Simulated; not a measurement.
The B1–H2 bond of BH is stretched (multiplicity 1).


Correlated levels freeze the cores.

Run with an electronic-structure code (Gaussian basis) for Hartree–Fock, density functionals and correlated methods. Each number belongs to the level named beside it.

Natural occupations of CASSCF(4,5)/cc-pVTZ:

| R (Å) | occupations |
|---|---|
| 1.233 | 1.982 1.846 0.077 0.077 0.019 |
| 2.158 | 1.895 1.809 0.166 0.065 0.065 |
| 4.932 | 1.889 1.043 0.957 0.055 0.055 |

Problem. Count the electrons that have left the 2 most occupied orbitals, and the effectively unpaired electrons Σ min(n, 2 − n).

Solution. 
- R = 1.233 Å: 0.17 electrons in the weakly occupied orbitals, 0.34 unpaired
- R = 2.158 Å: 0.30 electrons in the weakly occupied orbitals, 0.59 unpaired
- R = 4.932 Å: 1.07 electrons in the weakly occupied orbitals, 2.13 unpaired
Each bonding pair that breaks into one electron on either fragment adds two; pairs that stay whole add only the little that their own correlation moves into empty orbitals.

The program is an electronic-structure code.
